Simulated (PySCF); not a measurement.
A species of formula C7H7F has this rotational fingerprint, computed with PBE0-D3(BJ)/def2-SVP geometry optimisation, gas phase in PySCF:

* Rotational constants: A = 3903, B = 2058, C = 1880 MHz
* Dipole components: |μa| = 1.29 D, |μb| = 0.08 D, |μc| = 0.19 D
* Inertial defect: -106.18 u·Å²
* κ: -0.82

Task: Which candidate fits, each taken in the one conformer that was computed?
A. `[F:1][CH2:2][c:3]1[cH:4][cH:5][cH:6][cH:7][cH:8]1` with F1–C2–C3–C4 180° (benzyl fluoride)
B. `Cc1cccc(F)c1`
C. `Cc1ccccc1F`
D. `FC1=C[C@@H]2C=C[C@H]1C2`
E. `CC=C=C=C=C(F)C`

Result: D. It is FC1=C[C@@H]2C=C[C@H]1C2, an asymmetric top, point group C1. The candidates at the same level (rigid rotor, commonest isotopes):

| SMILES | A (MHz) | B (MHz) | C (MHz) | μa (D) | μb (D) | μc (D) | Δ (u·Å²) | point group | rotor |
| --- | --- | --- | --- | --- | --- | --- | --- | --- | --- |
| FC1=C[C@@H]2C=C[C@H]1C2 | 3903 | 2058 | 1880 | 1.29 | 0.08 | 0.19 | -106.18 | C1 | asymmetric top |
| CC=C=C=C=C(C)F | 7349 | 643.6 | 617.0 | 1.15 | 1.58 | 0.14 | -34.95 | C1 | near-prolate asymmetric top |
| Cc1cccc(F)c1 | 3663 | 1764 | 1200 | 1.58 | 0.46 | 0.06 | -3.18 | – | asymmetric top |
| FCc1ccccc1 | 4951 | 1463 | 1138 | 0.86 | 1.22 | 0.00 | -3.21 | Cs | asymmetric top |
| Cc1ccccc1F | 3264 | 2182 | 1318 | 0.68 | 0.82 | 0.01 | -3.15 | near Cs | asymmetric top |

`CC=C=C=C=C(C)F` has A 88 % too high; `FCc1ccccc1` has C 39 % too low; `Cc1ccccc1F` has C 30 % too low; `Cc1cccc(F)c1` has C 36 % too low. No structure here is proved a minimum.

Cost: 5 timed runs behind this (PBE0-D3(BJ)/def2-SVP geometry optimisation; inputs of 15 atoms) took 32 to 77 s of wall time each (median 43 s), on one thread of Arm Neoverse V1 or Arm Neoverse V2 (where recorded). Some hosts were shared with other jobs, which can slow a run.
